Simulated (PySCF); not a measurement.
PySCF input (M06-2X/def2-TZVPD):

```python
from pyscf import gto, scf, dft

mol = gto.M(
    atom='''
    Na    0.00000000    0.00000000    0.00000000
    ''',
    basis='def2-tzvpd',
    charge=1,
    spin=0,
    verbose=4,
)

mf = dft.RKS(mol, xc='m062x').density_fit(auxbasis='def2-universal-jkfit')
mf.grids.level = 4
mf.conv_tol = 1e-9
mf.max_cycle = 100
mf.max_memory = 1500
mf.kernel()
if not mf.converged:
    mf = mf.newton()
    mf.kernel(mf.make_rdm1())
mf.analyze()
```

End of the output:

```
Extra cycle  E= -162.056756747048  delta_E= -2.27e-13  |g|= 5.08e-08  |ddm|= 6.24e-07
converged SCF energy = -162.056756747048
**** SCF Summaries ****
Total Energy =                        -162.056756747048269
Nuclear Repulsion Energy =               0.000000000000000
One-electron Energy =                 -224.731340342165794
Two-electron Energy =                   62.674583595117539
Two-electron Coulomb Energy =           76.933612577283313
DFT Exchange-Correlation Energy =      -14.259028982165770
HOMO-LUMO gap [eV] =                    36.572252663926868
**** MO energy ****
MO #1   energy= -39.453967622659   occ= 2
MO #2   energy= -2.70464195429872  occ= 2
MO #3   energy= -1.58299531291859  occ= 2
MO #4   energy= -1.58299531291858  occ= 2
MO #5   energy= -1.58299531291857  occ= 2
MO #6   energy= -0.238989805920627 occ= 0
MO #7   energy= -0.14454220551131  occ= 0
MO #8   energy= -0.144542205511309 occ= 0
MO #9   energy= -0.144542205511304 occ= 0
MO #10  energy= -0.0727744136036002 occ= 0
MO #11  energy= -0.0574678618142888 occ= 0
MO #12  energy= -0.057467861814288 occ= 0
MO #13  energy= -0.0574678618142855 occ= 0
MO #14  energy= 0.0196876896232994 occ= 0
MO #15  energy= 0.0196876896233018 occ= 0
MO #16  energy= 0.0196876896233019 occ= 0
MO #17  energy= 0.019687689623306  occ= 0
MO #18  energy= 0.0196876896233077 occ= 0
MO #19  energy= 0.0421777995848657 occ= 0
MO #20  energy= 0.0421777995848682 occ= 0
MO #21  energy= 0.0421777995848713 occ= 0
MO #22  energy= 0.829128535756676  occ= 0
MO #23  energy= 0.829128535756682  occ= 0
MO #24  energy= 0.829128535756683  occ= 0
MO #25  energy= 0.82912853575669   occ= 0
MO #26  energy= 0.829128535756692  occ= 0
MO #27  energy= 1.02823523941372   occ= 0
MO #28  energy= 1.02823523941373   occ= 0
MO #29  energy= 1.02823523941374   occ= 0
MO #30  energy= 3.2208540571682    occ= 0
MO #31  energy= 5.51040161402583   occ= 0
MO #32  energy= 5.51040161402585   occ= 0
MO #33  energy= 5.51040161402585   occ= 0
MO #34  energy= 5.51040161402586   occ= 0
MO #35  energy= 5.51040161402586   occ= 0
 ** Mulliken pop on meta-lowdin orthogonal AOs  **
 ** Mulliken pop  **
pop of  0 Na 1s           1.99999
pop of  0 Na 2s           1.99952
pop of  0 Na 3s           0.00036
pop of  0 Na 4s           0.00013
pop of  0 Na 5s           0.00000
pop of  0 Na 2px          1.99997
pop of  0 Na 2py          1.99997
pop of  0 Na 2pz          1.99997
pop of  0 Na 3px          0.00001
pop of  0 Na 3py          0.00001
pop of  0 Na 3pz          0.00001
pop of  0 Na 4px          0.00000
pop of  0 Na 4py          0.00000
pop of  0 Na 4pz          0.00000
pop of  0 Na 5px          0.00002
pop of  0 Na 5py          0.00002
pop of  0 Na 5pz          0.00002
pop of  0 Na 6px          0.00000
pop of  0 Na 6py          0.00000
pop of  0 Na 6pz          0.00000
pop of  0 Na 3dxy         0.00000
pop of  0 Na 3dyz         0.00000
pop of  0 Na 3dz^2        0.00000
pop of  0 Na 3dxz         0.00000
pop of  0 Na 3dx2-y2      0.00000
pop of  0 Na 4dxy         0.00000
pop of  0 Na 4dyz         0.00000
pop of  0 Na 4dz^2        0.00000
pop of  0 Na 4dxz         0.00000
pop of  0 Na 4dx2-y2      0.00000
pop of  0 Na 5dxy         0.00000
pop of  0 Na 5dyz         0.00000
pop of  0 Na 5dz^2        0.00000
pop of  0 Na 5dxz         0.00000
pop of  0 Na 5dx2-y2      0.00000
 ** Mulliken atomic charges  **
charge of    0Na =      1.00000

WARN: System has nonzero charge 1; the dipole moment is origin-dependent.
Location of origin: [0. 0. 0.]

Dipole moment(X, Y, Z, Debye):  0.00000, -0.00000,  0.00000
```
